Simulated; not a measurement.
Program: an electronic-structure code.

Input file:

```yaml
crystal:
  periodic: [false, false, false]
  atoms:
    - { symbol: Al, position_ang: [0.030122, 0.006644, 0.018517] }
    - { symbol: H, position_ang: [-0.100016, -0.020858, 1.595467] }
    - { symbol: C, position_ang: [1.688909, 0.015253, -0.986647] }
    - { symbol: H, position_ang: [2.036678, -1.019358, -1.160817] }
    - { symbol: H, position_ang: [1.58042, 0.483237, -1.978624] }
    - { symbol: H, position_ang: [2.502294, 0.530682, -0.448997] }
    - { symbol: F, position_ang: [0.180122, 0.106644, 0.018517] }
basis:
  gaussian: { orbitals: def2-SVP }
hamiltonian:
  xc: r2scan
  dispersion: d4
md:
  timestep: 1.0
  n_steps: 25
  ensemble: nve
  temperature: 300.0
  initial_velocities: maxwell_boltzmann
  seed: 935595
```

Run as:

```bash
$ dft run input.yaml --threads 1 --pin off --max-ram 2048MiB --backend cpu --events-out ev --progress --plain --runs-dir out
```

Task: Is this a sound run?

Result: The last atom was typed 0.18 Å from the first. The program accepted the input, but its numbers aren't properties of this system. The calculation hadn't finished when its time ran out.

```
md step     0: t =     0.00 fs  T =   300.0 K  F+E_penalty+E_count = -6717.04889837 eV  E_kin = 0.193890 eV  conserved = -6716.85500837 eV  (123 SCF iters)
[... lines left out ...]
Error: SIGTERM received: run cancelled behind 207 evaluations of the mean field
```

Timing: the r2SCAN-D4/def2-SVP dynamics run behind this (7 atoms in its input) was stopped at its time limit after 90 s of wall time on one thread of Intel Xeon Platinum 8259CL (Skylake/Cascade Lake), with a peak memory of 0.15 GiB. The host was shared, so the time is rough. The program was a development build.
